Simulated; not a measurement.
The input, for the program:

```yaml
crystal:
  periodic: [false, false, false]
  atoms:
    - {symbol: Co, position_ang: [0.000000, 0.000000, 0.000000]}
    - {symbol: F, position_ang: [0.000000, 0.000000, 1.775600]}
basis:
  gaussian: {orbitals: def2-SVP}
magnetization: {spin_polarized: true, initial_magnetization: 4}
hamiltonian: {xc: {name: r2SCAN0}}
```

```sh
$ dft run in.yaml --threads 1 --pin off --events-out ev --progress --plain --max-ram 2393MiB
```

The program prints:

```
462 factors; integrals over basis functions are off by at most 5.9e-4 eV
mean field evaluation 1: about -40330.1455 eV, gradient 2.2e1 eV
mean field evaluation 2: about -40330.4541 eV, gradient 2.3e1 eV
mean field evaluation 4: about -40331.9965 eV, gradient 3.4e0 eV
mean field evaluation 8: about -40332.0978 eV, gradient 1.1e-1 eV
mean field evaluation 16: about -40332.3071 eV, gradient 2.8e0 eV
mean field evaluation 32: about -40333.1890 eV, gradient 5.3e-2 eV
mean field evaluation 64: about -40333.0005 eV, gradient 7.0e-1 eV
mean field -40333.18907778 eV, -1482.2173597910 hartree, gradient 2.4e-6 eV, S^2 6.002646; 8 other end points of the search recorded, 0 dependent functions left out
reference -40333.18910266 eV, -1482.2173607054 hartree; 20, 16 occupied and 25, 29 virtual orbitals, 462 factors
Total energy: -40333.18910266 eV, -1482.2173607054 hartree
```

Ran on 1 thread of Arm Neoverse V2, shared host: 20 s wall, 0.16 GiB peak host memory.
